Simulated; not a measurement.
Input file for the program: FCI/cc-pVDZ on OH, 2S+1 = 2, a point of a bond scan (R = 2.247 Å).

Input:
```yaml
crystal:
  periodic: [false, false, false]
  atoms:
    - {symbol: O, position_ang: [-0.00000000, -0.00000000, -0.10853160]}
    - {symbol: H, position_ang: [0.00000000, 0.00000000, 2.13807257]}
basis:
  gaussian:
    orbitals: cc-pVDZ
magnetization: {spin_polarized: false, initial_magnetization: 1}
correlation: {method: fci, electrons: outside_noble_gas}
```

Q: Predict the final total energy.

A: -75.4161 hartree.

Q: How many basis functions does it have, and what does it roughly cost on one machine?

A: 19 functions; around 6 core-seconds (rough).
